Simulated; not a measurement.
Isomers of C3H3F3

5 of its isomers, all singlets with charge 0: A = `F/C=C/C(F)F`; B = `FC1C(F)C1F`; C = 3,3,3-trifluoropropene `C=CC(F)(F)F`; D = `F/C=C(/F)CF`; E = `CC(F)=C(F)F`.

Shapes, held fixed at every level: PBE0-D4/def2-TZVP. Flexible molecules stand in one conformer, not always the lowest. Programs: an electronic-structure code.

Electronic energies in kJ/mol, without zero-point or thermal terms.

Task: From chemical knowledge, estimate the order of stability.

Result: C < A < E < D < B in rising energy, over a span of 163 kJ/mol, by CCSD(T)/CBS estimate. All levels agree on that. The B − A difference spans +94.8 to +108.2 kJ/mol over the levels. The CBS estimate extrapolates MP2 from def2-TZVPP and def2-QZVPP and adds CCSD(T) − MP2 in the triple-zeta set, cores frozen.

| level | kind | B − A | C − A | D − A | E − A |
| --- | --- | --- | --- | --- | --- |
| PBE-D4/def2-TZVPP | GGA | +94.8 | -46.1 | +42.4 | +13.6 |
| r2SCAN-D4/def2-TZVPP | meta-GGA | +100.8 | -55.1 | +48.1 | +17.4 |
| B3LYP-D4/def2-TZVPP | global hybrid | +108.2 | -48.0 | +44.0 | +21.5 |
| wB97M-V/def2-TZVPP | range-separated hybrid | +98.1 | -55.3 | +48.3 | +22.7 |
| CCSD(T)/def2-TZVPP | coupled cluster or CI | +107.3 | -56.9 | +49.9 | +27.2 |
| CCSD/def2-TZVPP | coupled cluster or CI | +105.2 | -56.8 | +50.2 | +28.2 |
| CCSD(T)/CBS estimate | coupled cluster or CI | +107.2 | -55.5 | +49.0 | +27.1 |

Cost: 30 of the runs behind this (inputs of 9 atoms) took 1.2 s to 3.5 min of wall time each (median 4.3 s), on 1 to 4 threads of various Arm Neoverse and Intel Xeon processors. The hosts were shared with other jobs. The program was a development build.
